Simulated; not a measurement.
Reaction (substitution at a C–C bond): `CC[C@@H](C)[C@H](C)CC` + NH₃ → `CCC(C)N` + `CCCC`

Computed with an electronic-structure code on PBE0-D4/def2-TZVP structures; ΔE is electronic, products minus reactants. CCSD(T)/CBS adds triple-zeta CCSD(T) − MP2 to the extrapolated MP2 energy (def2 sets, frozen cores). This one scheme is used for every species. Functionals use def2-TZVPP. Each species was taken in one conformer, which may not be the lowest.

`CC[C@@H](C)[C@H](C)CC`:

Cartesian coordinates in Å:
```
C -2.089 -1.396 1.175
C -0.831 -0.782 1.766
C -0.233 0.372 0.961
C 0.974 0.939 1.697
C 0.065 0.006 -0.504
C 1.068 -1.133 -0.645
C 0.490 1.233 -1.311
C 0.422 1.038 -2.817
H -1.890 -1.916 0.236
H -2.529 -2.122 1.862
H -2.845 -0.630 0.974
H -0.073 -1.560 1.910
H -1.056 -0.404 2.770
H -0.996 1.162 0.922
H 1.386 1.819 1.200
H 1.774 0.198 1.784
H 0.696 1.235 2.712
H -0.884 -0.335 -0.938
H 1.198 -1.415 -1.691
H 2.050 -0.848 -0.258
H 0.745 -2.027 -0.108
H -0.155 2.074 -1.032
H 1.508 1.524 -1.030
H 0.684 1.958 -3.345
H -0.586 0.751 -3.130
H 1.108 0.261 -3.160
```

NH₃:

Z-matrix (Å, degrees):
```
N
H 1 1.013
H 1 1.013 2 107.1
H 1 1.013 2 107.1 3 -114.5
```

`CCC(C)N`:

Z-matrix (Å, degrees):
```
C
C 1 1.518
H 1 1.094 2 111.1
H 1 1.093 2 111.8 3 120.4
H 1 1.092 2 111.4 3 -119.9
C 2 1.530 1 114.1 3 -57.7
H 2 1.098 1 109.9 3 -179.8
H 2 1.096 1 109.3 3 64.0
N 6 1.457 2 114.9 1 -60.0
C 6 1.517 2 110.9 1 176.4
H 6 1.098 2 107.7 1 58.3
H 9 1.015 6 110.0 2 -60.8
H 9 1.012 6 111.0 2 57.4
H 10 1.095 6 110.4 2 62.8
H 10 1.092 6 111.3 2 -56.6
H 10 1.091 6 110.6 2 -177.8
```

`CCCC`:

Cartesian coordinates in Å:
```
C 1.174 -1.243 -0.931
C 0.695 -0.276 0.138
C -0.694 0.277 -0.138
C -1.175 1.242 0.932
H 1.213 -0.758 -1.911
H 2.173 -1.625 -0.710
H 0.501 -2.101 -1.016
H 1.402 0.557 0.227
H 0.694 -0.776 1.114
H -1.401 -0.556 -0.229
H -0.693 0.778 -1.114
H -0.501 2.099 1.020
H -1.216 0.756 1.910
H -2.173 1.626 0.710
```

CCSD(T)/CBS gives +28.2 kJ/mol.

Problem. Another level gave +17.9 kJ/mol. Which?
A. B97M-V/def2-TZVPP
B. BHLYP-D4/def2-TZVPP
C. revPBE/def2-TZVPP
D. PBE0/def2-TZVPP

Solution. B. BHLYP-D4 17.9, revPBE -2.2, B97M-V 22.6, PBE0 9.3 kJ/mol.

Largest T1 diagnostic among the species: 0.009.

At CCSD(T), def2-SVP lies −11.0 kJ/mol from the extrapolated value and def2-TZVPP −0.9 kJ/mol. The D4 term adds +18.1 kJ/mol with B3LYP and +11.1 kJ/mol with PBE0; it sums over pairs of atoms, weighted by their polarisabilities, and B3LYP, whose exchange is more repulsive, gets the larger term. In def2-TZVPP, CCSD(T) changes the Hartree–Fock value by +32.9 kJ/mol (the triples alone add +4.3 kJ/mol) and MP2 changes it by +39.1 kJ/mol.

B3LYP here is the variant with VWN-RPA as its local correlation; programs differ in this.

CCSD(T)/CBS has its own doubt, a few kJ/mol and more with outer-core shells, so smaller differences from it don't rank the levels.

Wall-clock times of runs on species here (4 to 26 atoms): PBE0-D4/def2-TZVPP single point (4 runs), 0.46 to 3.7 s each on 2 to 6 threads, plus one NVIDIA H100 GPU for one of the runs; BHLYP-D4/def2-TZVPP single point (4 runs), 0.97 to 5 s each on 2 to 6 threads, plus one NVIDIA H100 GPU for one of the runs; CCSD(T)/def2-SVP single point (4 runs), 0.51 to 8.5 s each on 2 to 6 threads, plus one NVIDIA H100 GPU for one of the runs; PBE0-D4/def2-TZVP relaxation (4 runs), 2.4 to 31 s each on 2 to 6 threads, plus one NVIDIA H100 GPU for one of the runs; CCSD(T)/def2-TZVPP single point (4 runs), 1.6 s to 11 min each on 2 to 6 threads, plus one NVIDIA H100 GPU for 2 of the runs; PBE0-D4/def2-TZVP vibrational analysis (3 runs), 7.5 s to 4 min each on 2 to 4 threads. They ran on AMD EPYC 7R13 or Intel Xeon Platinum 8375C (where recorded). Some hosts and some GPUs were shared, and the program was a development build.
